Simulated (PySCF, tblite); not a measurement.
# C₂H₂O₂: changes of charge

Wanted: changes of charge for C₂H₂O₂ (`O=CC=O`).

Computed with tblite 0.8.0 and PySCF 2.14.0 and routines of our own; the level stands in each step. Atoms count from 0.

### Step 1. The system as given

6 atoms, charge 0, multiplicity 1; geometry from: start built from the parent or by distance geometry.

### Step 2. Geometry optimisation with GFN2-xTB

What the job is given:

```
{"job": {"kind": "relax", "xc": "GFN2-xTB", "basis": "xTB"}, "charge": 0, "multiplicity": 1}
O      1.386700    -0.301800    -1.051600
C      0.710800    -0.118200     0.019100
C     -0.701600     0.120200    -0.009100
O     -1.416800     0.317300     1.009400
H      1.221100    -0.174000     1.009400
H     -1.193900     0.160400    -1.020400
```

Started as:

```bash
$ OMP_NUM_THREADS=1 python redox_run.py task.json out
```

This one command runs all jobs of the session in turn.

What it wrote:

```text
step      E/eV     max force
  0    -363.05842    5.444
  1    -363.19751    5.971
  2    -363.45928    1.225
  3    -363.47602    0.260
  4    -363.47723    0.094
  5    -363.47760    0.100
  6    -363.47800    0.107
  7    -363.47817    0.054
  8    -363.47832    0.065
  9    -363.47861    0.084
 10    -363.47871    0.050
 11    -363.47880    0.031
 12    -363.47885    0.032
 13    -363.47890    0.029
 14    -363.47892    0.015
 15    -363.47894    0.017
 16    -363.47895    0.011
 17    -363.47895    0.004
```

The steps of the relaxation:

```tsv
step	energy from step 0 (eV)	largest force (eV/Å)
0	0.0000	5.4445
1	-0.1391	5.9711
2	-0.4009	1.2253
3	-0.4176	0.2598
4	-0.4188	0.0944
5	-0.4192	0.0995
6	-0.4196	0.1070
7	-0.4197	0.0541
8	-0.4199	0.0648
9	-0.4202	0.0835
10	-0.4203	0.0505
11	-0.4204	0.0314
12	-0.4204	0.0322
13	-0.4205	0.0290
14	-0.4205	0.0154
15	-0.4205	0.0168
16	-0.4205	0.0115
17	-0.4205	0.0037
```

Close pairs (by a distance rule), those that changed most:

```tsv
bond	before (Å)	after (Å)	change (Å)
C1–C2	1.433	1.517	+0.085
O0–C1	1.279	1.197	-0.082
C2–O3	1.260	1.197	-0.063
C2–H5	1.125	1.104	-0.021
C1–H4	1.115	1.104	-0.011
```

The final coordinates are the input of the step that follows.

### Step 3. Infrared spectrum with GFN2-xTB

What the job is given:

```
{"job": {"kind": "ir", "xc": "GFN2-xTB", "basis": "xTB"}, "charge": 0, "multiplicity": 1}
O      1.379591    -0.296370    -1.013409
C      0.747577    -0.134581    -0.009788
C     -0.745521     0.135495    -0.004567
O     -1.375978     0.306599     0.998513
H      1.195605    -0.166753     0.999244
H     -1.195028     0.159591    -1.013142
```

What it wrote:

```text
mode    cm-1     km/mol
  1      86.8     32.77
  2     336.1     45.25
  3     569.6      0.00
  4     688.4      2.23
  5     976.9      0.00
  6    1001.8      0.00
  7    1280.0     41.60
  8    1332.0      0.00
  9    1781.9    242.17
 10    1787.7      0.02
 11    2808.7      0.02
 12    2819.5    135.96
ZPE 92.527  H(298)-E 106.470  G(298)-E 24.872 kJ/mol  S 273.68 J/(mol K)
```

The strongest bands and the atoms that carry them (share of the mass-weighted mode):

```tsv
cm⁻¹	km/mol	atoms
87	32.8	O3 21 %, O0 21 %, C2 19 %, C1 19 %
336	45.2	C1 21 %, C2 21 %, O0 21 %, O3 21 %
688	2.2	H5 38 %, H4 38 %, C2 10 %, C1 10 %
1280	41.6	H4 42 %, H5 41 %
1782	242.2	C2 28 %, C1 27 %, O3 22 %, O0 22 %
2820	136.0	H5 47 %, H4 45 %
```

### Step 4. Optimising the geometry at PBE0-D3(BJ)/def2-SVP

Settings changed since step 3:

```diff
@@ -1,2 +1,2 @@
-{"job": {"kind": "ir", "xc": "GFN2-xTB", "basis": "xTB"}, "charge": 0, "multiplicity": 1}
+{"job": {"xc": "PBE0", "basis": "def2-SVP", "d3": "d3bj", "grid": 1, "kind": "geom"}, "charge": 0, "multiplicity": 1}
 O      1.379591    -0.296370    -1.013409
```

What it wrote:

```text
step   0  E = -227.39907913  max force = 0.008720
step   1  E = -227.39956154  max force = 0.001247
step   2  E = -227.39956030  max force = 0.002509
step   3  E = -227.39958501  max force = 0.001865
step   4  E = -227.39960326  max force = 0.000623
step   5  E = -227.39958249  max force = 0.003468
step   6  E = -227.39960754  max force = 0.000302
optimisation converged
```

Run time: 8 s. Hardware: 1 thread of Arm Neoverse V1, shared host.

Step by step:

```tsv
step	energy from step 0 (eV)	largest force component (eV/Å)
0	0.0000	0.4484
1	-0.0131	0.0641
2	-0.0131	0.1290
3	-0.0138	0.0959
4	-0.0143	0.0320
5	-0.0137	0.1783
6	-0.0144	0.0155
```

Distances of close pairs at the start and the end, largest changes first:

```tsv
bond	before (Å)	after (Å)	change (Å)
C2–H5	1.104	1.119	+0.014
C1–H4	1.104	1.119	+0.014
C1–C2	1.517	1.520	+0.003
O0–C1	1.197	1.199	+0.002
C2–O3	1.197	1.199	+0.002
```

The final coordinates are the input of the step that follows.

```tsv
at the end point	value
point group (found at 0.08 Å tolerance)	C2h
rotational constants (GHz, main isotopes)	56.016, 4.810, 4.430
dipole moment (D)	0.00
```

### Step 5. Harmonic vibrations (C₂H₂O₂): PBE0-D3(BJ)/def2-SVP

What the job is given:

```
{"job": {"xc": "PBE0", "basis": "def2-SVP", "d3": "d3bj", "grid": 2, "kind": "hessian"}, "charge": 0, "multiplicity": 1}
O      0.886667    -1.236386    -0.819084
C      0.541955    -0.525349     0.083272
C     -0.539927     0.526710    -0.097674
O     -0.885254     1.237167     0.804908
H      0.972171    -0.570381     1.114785
H     -0.969641     0.572206    -1.129378
```

What it wrote:

```text
coarse grid: 5584 points
cycle   1  E = -227.1537492285  dE =  6.691e-01  |g| = 9.906e-01  |ddm| = 2.715e+00
cycle   2  E = -226.4078316507  dE =  7.459e-01  |g| = 2.198e+00  |ddm| = 2.554e+00
cycle   3  E = -227.3549048270  dE = -9.471e-01  |g| = 6.300e-02  |ddm| = 1.827e+00
cycle   4  E = -227.3555157859  dE = -6.110e-04  |g| = 3.514e-02  |ddm| = 1.112e-01
cycle   5  E = -227.3558132390  dE = -2.975e-04  |g| = 6.711e-03  |ddm| = 3.569e-02
cycle   6  E = -227.3558214644  dE = -8.225e-06  |g| = 1.377e-03  |ddm| = 6.221e-03
final grid: 55576 points
cycle   7  E = -227.3995829704  dE =  1.622e-05  |g| = 1.359e-02  |ddm| = 1.674e-02
cycle   8  E = -227.3994649738  dE =  1.180e-04  |g| = 2.821e-02  |ddm| = 2.796e-02
cycle   9  E = -227.3996183345  dE = -1.534e-04  |g| = 1.136e-04  |ddm| = 1.935e-02
cycle  10  E = -227.3996183377  dE = -3.168e-09  |g| = 2.067e-05  |ddm| = 1.264e-04
cycle  11  E = -227.3996183377  dE = -8.322e-11  |g| = 7.053e-06  |ddm| = 3.112e-05
converged SCF energy = -227.3996183377

mode    cm-1
  1     157.2
  2     329.9
  3     569.6
  4     817.5
  5    1082.9
  6    1089.8
  7    1325.4
  8    1372.7
  9    1876.9
 10    1885.0
 11    2964.3
 12    2969.7
ZPE 98.338  H(298)-E 111.770  G(298)-E 31.233 kJ/mol  S 270.12 J/(mol K)
```

It took 30 s on 1 thread of Arm Neoverse V1, shared host; peak memory 0.93 GiB.

Zero-point energy 98.34 kJ/mol (xTB gave 92.53).

### Step 6. Single point (C2H2O2): CAM-B3LYP-D3(BJ)/ma-def2-TZVP

Geometry: PBE0-D3(BJ)/def2-SVP.

What the job is given:

```
{"job": {"kind": "sp", "xc": "CAM-B3LYP", "basis": "ma-def2-TZVP", "d3": "d3bj", "grid": 2}, "charge": 0, "multiplicity": 1}
O      0.886667    -1.236386    -0.819084
C      0.541955    -0.525349     0.083272
C     -0.539927     0.526710    -0.097674
O     -0.885254     1.237167     0.804908
H      0.972171    -0.570381     1.114785
H     -0.969641     0.572206    -1.129378
```

What it wrote:

```text
coarse grid: 5584 points
cycle   1  E = -227.5975233051  dE =  7.247e-01  |g| = 1.091e+00  |ddm| = 1.908e+00
cycle   2  E = -227.0956737444  dE =  5.018e-01  |g| = 2.043e+00  |ddm| = 1.660e+00
cycle   3  E = -227.8305363715  dE = -7.349e-01  |g| = 5.667e-02  |ddm| = 1.031e+00
cycle   4  E = -227.8311191198  dE = -5.827e-04  |g| = 2.249e-02  |ddm| = 5.773e-02
cycle   5  E = -227.8312305853  dE = -1.115e-04  |g| = 6.266e-03  |ddm| = 1.796e-02
cycle   6  E = -227.8312398585  dE = -9.273e-06  |g| = 1.765e-03  |ddm| = 6.822e-03
final grid: 55576 points
cycle   7  E = -227.8309897106  dE = -1.460e-05  |g| = 3.655e-03  |ddm| = 2.294e-02
cycle   8  E = -227.8309862751  dE =  3.436e-06  |g| = 5.896e-03  |ddm| = 4.015e-03
cycle   9  E = -227.8309923180  dE = -6.043e-06  |g| = 4.128e-04  |ddm| = 2.732e-03
cycle  10  E = -227.8309923510  dE = -3.297e-08  |g| = 9.593e-05  |ddm| = 2.973e-04
cycle  11  E = -227.8309923540  dE = -3.010e-09  |g| = 2.224e-05  |ddm| = 1.853e-04
converged SCF energy = -227.8309923540
```

Run time: 4 s. Hardware: 1 thread of Arm Neoverse V1, shared host; peak memory 0.57 GiB.

### Step 7. Single point (C₂H₂O₂+ (doublet)): CAM-B3LYP-D3(BJ)/ma-def2-TZVP

Geometry: PBE0-D3(BJ)/def2-SVP, that of another charge or spin state.

What the job is given:

```
{"job": {"kind": "sp", "xc": "CAM-B3LYP", "basis": "ma-def2-TZVP", "d3": "d3bj", "grid": 2}, "charge": 1, "multiplicity": 2}
O      0.886667    -1.236386    -0.819084
C      0.541955    -0.525349     0.083272
C     -0.539927     0.526710    -0.097674
O     -0.885254     1.237167     0.804908
H      0.972171    -0.570381     1.114785
H     -0.969641     0.572206    -1.129378
```

What it wrote:

```text
final grid: 55576 points
cycle   1  E = -227.4137485391  dE = -1.268e-02  |g| = 2.781e-01  |ddm| = 3.262e-01
cycle   2  E = -227.3796010926  dE =  3.415e-02  |g| = 4.182e-01  |ddm| = 2.993e-01
cycle   3  E = -227.4365907176  dE = -5.699e-02  |g| = 6.095e-02  |ddm| = 1.945e-01
cycle   4  E = -227.4381517645  dE = -1.561e-03  |g| = 4.728e-03  |ddm| = 3.164e-02
cycle   5  E = -227.4381963826  dE = -4.462e-05  |g| = 2.267e-03  |ddm| = 9.187e-03
cycle   6  E = -227.4382101029  dE = -1.372e-05  |g| = 9.472e-04  |ddm| = 4.717e-03
cycle   7  E = -227.4382139760  dE = -3.873e-06  |g| = 4.270e-04  |ddm| = 2.614e-03
cycle   8  E = -227.4382146255  dE = -6.495e-07  |g| = 4.852e-04  |ddm| = 1.275e-03
cycle   9  E = -227.4382147544  dE = -1.288e-07  |g| = 1.386e-04  |ddm| = 3.532e-04
cycle  10  E = -227.4382147900  dE = -3.562e-08  |g| = 3.387e-05  |ddm| = 2.760e-04
cycle  11  E = -227.4382147920  dE = -2.036e-09  |g| = 7.770e-06  |ddm| = 6.320e-05
converged SCF energy = -227.4382147920
```

It took 7.7 s on 1 thread of Arm Neoverse V1, shared host; peak memory 0.59 GiB.

### Step 8. Relaxing the molecule with GFN2-xTB

This step treats C₂H₂O₂+ (doublet), labelled `O=CC=[O+]` (the label fixes atoms and charge, not where charge and spin sit).

What the job is given:

```
{"job": {"kind": "relax", "xc": "GFN2-xTB", "basis": "xTB"}, "charge": 1, "multiplicity": 2}
O      0.902900    -1.242500    -0.824400
C      0.531200    -0.516700     0.060300
C     -0.522500     0.519100    -0.094500
O     -0.887700     1.251800     0.784300
H      0.968900    -0.574200     1.126100
H     -0.980600     0.570500    -1.138200
```

What it wrote:

```text
step      E/eV     max force
  0    -348.09968    4.493
  1    -348.06715    6.566
  2    -348.39845    1.119
  3    -348.42147    0.662
  4    -348.44053    0.394
  5    -348.44290    0.458
  6    -348.44381    0.202
  7    -348.44435    0.040
  8    -348.44444    0.029
  9    -348.44457    0.035
 10    -348.44461    0.022
 11    -348.44463    0.008
 12    -348.43088    1.156
 13    -348.41507    1.974
 14    -348.44742    0.146
 15    -348.44821    0.066
 16    -348.44862    0.063
 17    -348.44880    0.048
 18    -348.44895    0.037
 19    -348.44896    0.048
 20    -348.44899    0.016
 21    -348.44902    0.023
 22    -348.44916    0.082
 23    -348.44944    0.163
 24    -348.45015    0.325
 25    -348.45119    0.554
 26    -348.45306    0.596
 27    -348.45730    0.934
 28    -348.46225    0.630
 29    -348.46901    0.473
 30    -348.44973    1.707
 31    -348.47355    0.176
 32    -348.47613    0.174
 33    -348.44912    1.675
 34    -348.48118    0.095
 35    -348.48419    0.116
 36    -348.45450    1.605
 37    -348.48799    0.111
 38    -348.49052    0.131
 39    -348.45635    1.754
 40    -348.49360    0.110
 41    -348.49557    0.119
 42    -348.49221    0.918
 43    -348.49886    0.111
 44    -348.50000    0.135
 45    -348.50114    0.316
 46    -348.50173    0.184
 47    -348.50235    0.048
 48    -348.50261    0.030
 49    -348.50277    0.031
 50    -348.50287    0.027
 51    -348.50304    0.036
 52    -348.50314    0.036
 53    -348.50321    0.037
 54    -348.50325    0.030
 55    -348.50328    0.017
 56    -348.50329    0.009
```

Along the way: (not every step is listed) (the energy doesn't fall at every step)

```tsv
step	energy from step 0 (eV)	largest force (eV/Å)
0	0.0000	4.4929
1	0.0325	6.5659
2	-0.2988	1.1187
3	-0.3218	0.6615
4	-0.3409	0.3937
5	-0.3432	0.4579
6	-0.3441	0.2020
7	-0.3447	0.0399
8	-0.3448	0.0291
12	-0.3312	1.1561
16	-0.3489	0.0627
20	-0.3493	0.0157
24	-0.3505	0.3254
28	-0.3626	0.6298
32	-0.3765	0.1744
36	-0.3548	1.6049
40	-0.3939	0.1098
44	-0.4003	0.1348
48	-0.4029	0.0304
51	-0.4034	0.0355
52	-0.4035	0.0363
53	-0.4035	0.0366
54	-0.4036	0.0298
55	-0.4036	0.0168
56	-0.4036	0.0090
```

Distances of close pairs at the start and the end, largest changes first:

```tsv
bond	before (Å)	after (Å)	change (Å)
C1–C2	1.486	1.644	+0.159
O0–C1	1.203	1.154	-0.049
C2–O3	1.201	1.154	-0.047
C1–H4	1.154	1.110	-0.043
C2–H5	1.141	1.110	-0.031
```

The end geometry stands in the next job.

### Step 9. Infrared spectrum with GFN2-xTB

What the job is given:

```
{"job": {"kind": "ir", "xc": "GFN2-xTB", "basis": "xTB"}, "charge": 1, "multiplicity": 2}
O      0.495444    -1.584686    -0.438959
C      0.624772    -0.537314     0.027566
C     -0.528929     0.628268    -0.091116
O     -1.330139     0.789455     0.723431
H      1.456637    -0.095883     0.615347
H     -0.351403     1.148336    -1.055702
```

What it wrote:

```text
mode    cm-1     km/mol
  1     103.3     31.32
  2     353.0      5.27
  3     417.5     14.00
  4     559.6      4.80
  5     844.2     15.85
  6     865.8     19.35
  7    1074.3      0.04
  8    1097.6      8.58
  9    1944.3     75.41
 10    1970.5    213.88
 11    2713.9    202.72
 12    2732.7     42.16
ZPE 87.785  H(298)-E 102.282  G(298)-E 17.782 kJ/mol  S 283.42 J/(mol K)
```

The strongest bands and the atoms that carry them (share of the mass-weighted mode):

```tsv
cm⁻¹	km/mol	atoms
103	31.3	O0 25 %, O3 25 %, C1 13 %, C2 13 %
418	14.0	C1 23 %, C2 23 %, H5 14 %, H4 14 %
844	15.8	H4 26 %, H5 26 %, C1 21 %, C2 21 %
866	19.4	H5 24 %, H4 24 %, C2 23 %, C1 23 %
1944	75.4	C2 25 %, C1 24 %, O3 23 %, O0 22 %
1970	213.9	C1 26 %, C2 26 %, O0 22 %, O3 22 %
2714	202.7	H5 46 %, H4 45 %
2733	42.2	H4 45 %, H5 44 %
```

### Step 10. Geometry optimisation at PBE0-D3(BJ)/def2-SVP

This step treats C2H2O2+ (doublet), labelled `O=CC=[O+]` (the label fixes atoms and charge, not where charge and spin sit).

Settings changed since step 9:

```diff
@@ -1,2 +1,2 @@
-{"job": {"kind": "ir", "xc": "GFN2-xTB", "basis": "xTB"}, "charge": 1, "multiplicity": 2}
+{"job": {"xc": "PBE0", "basis": "def2-SVP", "d3": "d3bj", "grid": 1, "kind": "geom"}, "charge": 1, "multiplicity": 2}
 O      0.495444    -1.584686    -0.438959
```

What it wrote:

```text
step   0  E = -227.02883416  max force = 0.018386
step   1  E = -227.03156284  max force = 0.003957
step   2  E = -227.03170882  max force = 0.000953
step   3  E = -227.03177943  max force = 0.001479
step   4  E = -227.03194088  max force = 0.001696
step   5  E = -227.03205594  max force = 0.000876
step   6  E = -227.03210272  max force = 0.000345
step   7  E = -227.03217450  max force = 0.000360
step   8  E = -227.03217863  max force = 0.000308
optimisation converged
```

Run time: 16 s. Hardware: 1 thread of Arm Neoverse V1, shared host.

Step by step:

```tsv
step	energy from step 0 (eV)	largest force component (eV/Å)
0	0.0000	0.9454
1	-0.0743	0.2035
2	-0.0782	0.0490
3	-0.0801	0.0761
4	-0.0845	0.0872
5	-0.0877	0.0450
6	-0.0889	0.0177
7	-0.0909	0.0185
8	-0.0910	0.0158
```

Distances of close pairs at the start and the end, largest changes first:

```tsv
bond	before (Å)	after (Å)	change (Å)
C1–C2	1.644	1.733	+0.089
C1–H4	1.110	1.118	+0.008
C2–H5	1.110	1.118	+0.008
O0–C1	1.154	1.159	+0.005
C2–O3	1.154	1.159	+0.005
```

The next job starts from the end point, and lists it.

```tsv
at the end point	value
point group (found at 0.08 Å tolerance)	C2
rotational constants (GHz, main isotopes)	41.501, 4.687, 4.413
⟨S²⟩	0.759
```

### Step 11. Harmonic vibrations (C2H2O2+ (doublet), O=CC=[O+]): PBE0-D3(BJ)/def2-SVP

What the job is given:

```
{"job": {"xc": "PBE0", "basis": "def2-SVP", "d3": "d3bj", "grid": 2, "kind": "hessian"}, "charge": 1, "multiplicity": 2}
O      0.997122    -1.181979    -0.802253
C      0.766033    -0.437230     0.055616
C     -0.632291     0.569061    -0.131732
O     -1.321122     0.688142     0.793089
H      1.273207    -0.258021     1.035803
H     -0.715869     0.969251    -1.172381
```

What it wrote:

```text
coarse grid: 5584 points
cycle   1  E = -226.7632368043  dE =  1.044e+00  |g| = 6.965e-01  |ddm| = 1.908e+00
cycle   2  E = -225.7014125847  dE =  1.062e+00  |g| = 1.806e+00  |ddm| = 1.556e+00
cycle   3  E = -226.9844598335  dE = -1.283e+00  |g| = 7.073e-02  |ddm| = 1.096e+00
cycle   4  E = -226.9866552452  dE = -2.195e-03  |g| = 1.949e-02  |ddm| = 6.034e-02
cycle   5  E = -226.9868511706  dE = -1.959e-04  |g| = 6.187e-03  |ddm| = 1.857e-02
cycle   6  E = -226.9868959629  dE = -4.479e-05  |g| = 3.211e-03  |ddm| = 1.184e-02
cycle   7  E = -226.9869008359  dE = -4.873e-06  |g| = 3.656e-03  |ddm| = 5.304e-03
cycle   8  E = -226.9869083609  dE = -7.525e-06  |g| = 7.870e-04  |ddm| = 3.286e-03
final grid: 55576 points
cycle   9  E = -227.0321676354  dE =  8.902e-06  |g| = 8.540e-03  |ddm| = 1.087e-02
cycle  10  E = -227.0320524729  dE =  1.152e-04  |g| = 1.935e-02  |ddm| = 1.606e-02
cycle  11  E = -227.0321962231  dE = -1.438e-04  |g| = 3.488e-04  |ddm| = 1.127e-02
cycle  12  E = -227.0321963559  dE = -1.327e-07  |g| = 4.810e-04  |ddm| = 6.773e-04
cycle  13  E = -227.0321965133  dE = -1.575e-07  |g| = 1.916e-04  |ddm| = 5.051e-04
cycle  14  E = -227.0321965916  dE = -7.834e-08  |g| = 4.047e-05  |ddm| = 6.104e-04
cycle  15  E = -227.0321965939  dE = -2.223e-09  |g| = 1.819e-05  |ddm| = 1.007e-04
cycle  16  E = -227.0321965941  dE = -2.333e-10  |g| = 5.536e-06  |ddm| = 2.553e-05
cycle  17  E = -227.0321965941  dE = -2.427e-11  |g| = 1.286e-06  |ddm| = 8.060e-06
converged SCF energy = -227.0321965941

mode    cm-1
  1     -28.1
  2     341.0
  3     369.0
  4     550.8
  5     809.3
  6     933.2
  7    1113.9
  8    1121.0
  9    1974.3
 10    2027.1
 11    2997.7
 12    2999.2
ZPE 91.303  H(298)-E 106.349  G(298)-E 20.311 kJ/mol  S 288.57 J/(mol K)
```

It took 53 s on 1 thread of Arm Neoverse V1, shared host; peak memory 1 GiB.

Zero-point energy 91.30 kJ/mol (xTB gave 87.78). The log holds an imaginary mode, so this geometry is no minimum and the value is not that of one.

### Step 12. Single point (C2H2O2): CAM-B3LYP-D3(BJ)/ma-def2-TZVP

Geometry: PBE0-D3(BJ)/def2-SVP, that of another charge or spin state.

What the job is given:

```
{"job": {"kind": "sp", "xc": "CAM-B3LYP", "basis": "ma-def2-TZVP", "d3": "d3bj", "grid": 2}, "charge": 0, "multiplicity": 1}
O      0.997122    -1.181979    -0.802253
C      0.766033    -0.437230     0.055616
C     -0.632291     0.569061    -0.131732
O     -1.321122     0.688142     0.793089
H      1.273207    -0.258021     1.035803
H     -0.715869     0.969251    -1.172381
```

What it wrote:

```text
coarse grid: 5584 points
cycle   1  E = -227.5871931872  dE =  7.096e-01  |g| = 1.076e+00  |ddm| = 1.932e+00
cycle   2  E = -227.1229976217  dE =  4.642e-01  |g| = 1.983e+00  |ddm| = 1.610e+00
cycle   3  E = -227.8080319297  dE = -6.850e-01  |g| = 4.753e-02  |ddm| = 9.975e-01
cycle   4  E = -227.8085234256  dE = -4.915e-04  |g| = 2.107e-02  |ddm| = 5.501e-02
cycle   5  E = -227.8086356779  dE = -1.123e-04  |g| = 6.059e-03  |ddm| = 1.783e-02
cycle   6  E = -227.8086472397  dE = -1.156e-05  |g| = 1.590e-03  |ddm| = 7.204e-03
cycle   7  E = -227.8086489845  dE = -1.745e-06  |g| = 3.309e-04  |ddm| = 3.372e-03
final grid: 55576 points
cycle   8  E = -227.8094574533  dE = -1.601e-05  |g| = 2.800e-03  |ddm| = 2.515e-02
cycle   9  E = -227.8094557724  dE =  1.681e-06  |g| = 4.315e-03  |ddm| = 3.037e-03
cycle  10  E = -227.8094589181  dE = -3.146e-06  |g| = 2.851e-04  |ddm| = 1.985e-03
cycle  11  E = -227.8094589410  dE = -2.289e-08  |g| = 1.063e-04  |ddm| = 2.787e-04
cycle  12  E = -227.8094589473  dE = -6.286e-09  |g| = 3.669e-05  |ddm| = 1.638e-04
converged SCF energy = -227.8094589473
```

Run time: 3.8 s. Hardware: 1 thread of Arm Neoverse V1, shared host; peak memory 0.55 GiB.

### Step 13. Single point (C2H2O2+ (doublet), O=CC=[O+]): CAM-B3LYP-D3(BJ)/ma-def2-TZVP

Geometry: PBE0-D3(BJ)/def2-SVP.

What the job is given:

```
{"job": {"kind": "sp", "xc": "CAM-B3LYP", "basis": "ma-def2-TZVP", "d3": "d3bj", "grid": 2}, "charge": 1, "multiplicity": 2}
O      0.997122    -1.181979    -0.802253
C      0.766033    -0.437230     0.055616
C     -0.632291     0.569061    -0.131732
O     -1.321122     0.688142     0.793089
H      1.273207    -0.258021     1.035803
H     -0.715869     0.969251    -1.172381
```

What it wrote:

```text
final grid: 55576 points
cycle   1  E = -227.4403215816  dE = -2.079e-02  |g| = 2.158e-01  |ddm| = 3.294e-01
cycle   2  E = -227.4312480979  dE =  9.073e-03  |g| = 2.738e-01  |ddm| = 2.152e-01
cycle   3  E = -227.4538946020  dE = -2.265e-02  |g| = 6.340e-02  |ddm| = 1.332e-01
cycle   4  E = -227.4554948852  dE = -1.600e-03  |g| = 4.713e-03  |ddm| = 3.036e-02
cycle   5  E = -227.4555388998  dE = -4.401e-05  |g| = 2.131e-03  |ddm| = 9.038e-03
cycle   6  E = -227.4555486620  dE = -9.762e-06  |g| = 8.781e-04  |ddm| = 3.759e-03
cycle   7  E = -227.4555512792  dE = -2.617e-06  |g| = 6.086e-04  |ddm| = 2.051e-03
cycle   8  E = -227.4555517480  dE = -4.689e-07  |g| = 4.875e-04  |ddm| = 8.042e-04
cycle   9  E = -227.4555519907  dE = -2.427e-07  |g| = 1.042e-04  |ddm| = 6.076e-04
cycle  10  E = -227.4555520186  dE = -2.791e-08  |g| = 4.044e-05  |ddm| = 2.289e-04
cycle  11  E = -227.4555520220  dE = -3.356e-09  |g| = 1.004e-05  |ddm| = 7.915e-05
converged SCF energy = -227.4555520220
```

Wall time 7.9 s (1 thread of Arm Neoverse V1, shared host); peak memory 0.58 GiB.

(Part 1 of 3 ends here.)
